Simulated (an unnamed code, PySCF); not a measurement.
Species: C2H4N, charge 0, doublet. C2H4N (SMILES C1C[N]1, doublet).
B3LYP-D3(BJ)/def2-TZVP minimum from the unnamed code:
```xyz
7

C     -0.0055    -0.3400     0.7380
N      0.0239     0.9117    -0.0030
C     -0.0125    -0.3447    -0.7357
H     -0.9209    -0.5404     1.2869
H     -0.9331    -0.5486    -1.2745
H      0.9033    -0.5884     1.2783
H      0.8910    -0.5965    -1.2831
```
Charge 0, spin multiplicity 2.

Atomisation energy term by term, kcal/mol (programs: the unnamed code). UHF or UKS for unpaired electrons; spin-orbit terms are left out. Correlated methods leave the cores frozen. Rows without X2C or -DK are non-relativistic. CBS(X,Y): correlation extrapolated as X^-3, Hartree-Fock from the larger set. A bracket is a step between two methods taken in the basis named. '+ core + X2C': CCSD(T) terms for core correlation (cc-pwCVTZ) and scalar relativity (cc-pVTZ-DK). For partners of very few electrons the exact lower level stands in for a higher one.

```tsv
term	basis	kcal/mol
Hartree-Fock	aug-cc-pVQZ	436.55
CCSD correlation	CBS(aug-cc-pVTZ,aug-cc-pVQZ)	168.90
(T)	CBS(aug-cc-pVTZ,aug-cc-pVQZ)	11.10
CCSDT(Q) - CCSD(T)	aug-cc-pVDZ	0.48
core correlation	cc-pwCVTZ	2.64
scalar relativity	X2C, cc-pVTZ-DK	-0.49
minus zero-point energy	Hessian by PySCF at B3LYP-D3(BJ)/def2-TZVP	-34.74
sum: D0		584.4
```
